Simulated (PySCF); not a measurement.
Geometries of 4 isomers of C6H8, from PBE0-D3(BJ)/def2-SVP geometry optimisation, gas phase (PySCF 2.14.0). One conformer each, no zero-point energy, no frequencies.

Task: Which is lowest in electronic energy at this level?
A.
```xyz
14
angstrom
C     -0.357    1.360   -0.178
C      0.940    1.044   -0.169
C      1.452   -0.352    0.010
C      0.357   -1.360    0.178
C     -0.940   -1.044    0.169
C     -1.452    0.352   -0.010
H     -0.657    2.404   -0.315
H      1.687    1.835   -0.299
H      2.138   -0.393    0.879
H      2.091   -0.631   -0.851
H      0.657   -2.404    0.315
H     -1.687   -1.835    0.299
H     -2.091    0.631    0.851
H     -2.138    0.393   -0.879
```
B.
```xyz
14
angstrom
C     -3.189   -0.195    0.215
C     -1.977    0.661    0.409
C     -0.726    0.236    0.339
C      0.472   -0.190    0.268
C      1.723   -0.614    0.198
C      2.934    0.243    0.392
H     -2.917   -1.237    0.002
H     -3.806    0.184   -0.617
H     -3.827   -0.177    1.114
H     -2.148    1.724    0.627
H      1.894   -1.676   -0.020
H      3.575    0.223   -0.505
H      2.661    1.285    0.602
H      3.549   -0.133    1.228
```
C.
```xyz
14
angstrom
C      1.638    0.207   -0.446
C      1.315   -0.024    1.094
C     -0.130   -0.144    0.633
C      0.139    0.047   -0.646
C     -1.314    0.016   -1.095
C     -1.637   -0.215    0.445
H      2.286   -0.559   -0.904
H      2.059    1.200   -0.675
H      1.553    0.837    1.740
H      1.772   -0.926    1.534
H     -1.612   -0.810   -1.761
H     -1.718    0.956   -1.505
H     -2.227    0.593    0.909
H     -2.123   -1.177    0.678
```
D.
```xyz
14
angstrom
C      2.083    0.164   -0.493
C      0.783    0.084   -0.206
C      0.020   -1.194    0.096
C     -1.381   -0.716    0.341
C     -1.490    0.610    0.219
C     -0.180    1.256   -0.129
H      2.563    1.124   -0.701
H      2.715   -0.728   -0.531
H      0.439   -1.724    0.972
H      0.074   -1.913   -0.742
H     -2.205   -1.390    0.590
H     -2.414    1.177    0.354
H      0.135    1.995    0.631
H     -0.230    1.810   -1.084
```

Result: A. That is 1,4-cyclohexadiene (`C1CC=CCC=1`), 6.4 kcal/mol below the next.

```csv
SMILES,atoms numbered as above,E (Eh),relative (kcal/mol),relative (kJ/mol),dipole (D)
C1=CCC=CC1,[CH:1]1=[CH:2][CH2:3][CH:4]=[CH:5][CH2:6]1,-232.97931,0.0,0.0,0.00
C=C1CC=CC1,[CH2:1]=[C:2]1[CH2:3][CH:4]=[CH:5][CH2:6]1,-232.96917,6.4,26.6,0.29
CC=C=C=CC,[CH3:1][CH:2]=[C:3]=[C:4]=[CH:5][CH3:6],-232.91512,40.3,168.5,0.00
C1CC2=C1CC2,[CH2:1]1[CH2:2][C:3]2=[C:4]1[CH2:5][CH2:6]2,-232.87967,62.5,261.6,0.13
```

As drawn, the highest has a four-membered ring, which the lowest lacks.

Cost: 4 timed runs behind this (PBE0-D3(BJ)/def2-SVP geometry optimisation; inputs of 14 atoms) took 12 to 66 s of wall time each, on one thread of Arm Neoverse V1 or Intel Xeon 6975P-C (where recorded). Some hosts were shared, so the times are rough.
